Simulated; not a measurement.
Program: an electronic-structure code.

input.yaml

```yaml
crystal:
  periodic: [false, false, false]
  atoms:
    - { symbol: B, position_ang: [-0.096867, -0.599549, -0.228265] }
    - { symbol: H, position_ang: [-0.120199, -1.399237, 0.692075] }
    - { symbol: O, position_ang: [1.005713, -0.445543, -1.014444] }
    - { symbol: H, position_ang: [1.736703, -1.031088, -0.737383] }
    - { symbol: H, position_ang: [-1.046768, 0.098993, -0.525949] }
    - { symbol: Si, position_ang: [0.147982, 2.643682, 1.229847] }
    - { symbol: H, position_ang: [0.631837, 3.660809, 2.235351] }
    - { symbol: H, position_ang: [1.027073, 2.681748, 0.007044] }
    - { symbol: H, position_ang: [-1.276118, 2.955964, 0.847774] }
    - { symbol: H, position_ang: [0.212245, 1.270622, 1.853849] }
basis:
  gaussian: { orbitals: cc-pVDZ }
hamiltonian:
  xc: pbe
  dispersion: d4
neb:
  order_check: false
  images: 5
  f_tol: 0.03
  max_iterations: 6
  final_atoms:
    - { symbol: H, position_ang: [-0.25644902, -0.72954093, 2.23738144] }
    - { symbol: H, position_ang: [-1.13149648, 2.48961984, 1.2486032] }
    - { symbol: H, position_ang: [0.13840256, 3.54247157, -0.53180585] }
    - { symbol: H, position_ang: [1.29804886, 2.74070063, 1.46797057] }
    - { symbol: Si, position_ang: [0.18162653, 2.43071805, 0.49753154] }
    - { symbol: H, position_ang: [-0.53604277, 0.16123986, -1.09961696] }
    - { symbol: H, position_ang: [1.57474619, -0.85631469, -0.85379072] }
    - { symbol: O, position_ang: [1.57717923, -0.0151453, -0.35431691] }
    - { symbol: H, position_ang: [-1.00694983, -0.5663438, 2.19462495] }
    - { symbol: B, position_ang: [0.38253573, 0.63899576, -0.44668227] }
  initial_path: idpp
```

Command:

```bash
$ dft run input.yaml --threads 1 --pin off --max-ram 2048MiB --backend cpu --events-out ev --progress --plain --runs-dir out
```

Question: What happens when this is run?

Answer: The program refused the input.

```
Error: 6 input errors — fix all and re-run
  1. invalid value for `neb.final_atoms`: atom 0 is H but atom 0 of crystal.atoms is B — the final endpoint must list the same atoms in the same order
  2. invalid value for `neb.final_atoms`: atom 2 is H but atom 2 of crystal.atoms is O — the final endpoint must list the same atoms in the same order
  3. invalid value for `neb.final_atoms`: atom 4 is Si but atom 4 of crystal.atoms is H — the final endpoint must list the same atoms in the same order
  4. invalid value for `neb.final_atoms`: atom 5 is H but atom 5 of crystal.atoms is Si — the final endpoint must list the same atoms in the same order
  5. invalid value for `neb.final_atoms`: atom 7 is O but atom 7 of crystal.atoms is H — the final endpoint must list the same atoms in the same order
  6. invalid value for `neb.final_atoms`: atom 9 is B but atom 9 of crystal.atoms is H — the final endpoint must list the same atoms in the same order
```

Run time: the PBE-D4/cc-pVDZ path search behind this (10 atoms in its input) lasted 0.02 s of wall time on one thread of AMD EPYC 9R45 (Zen 5). The host was shared, so the time is rough. The program was a development build.
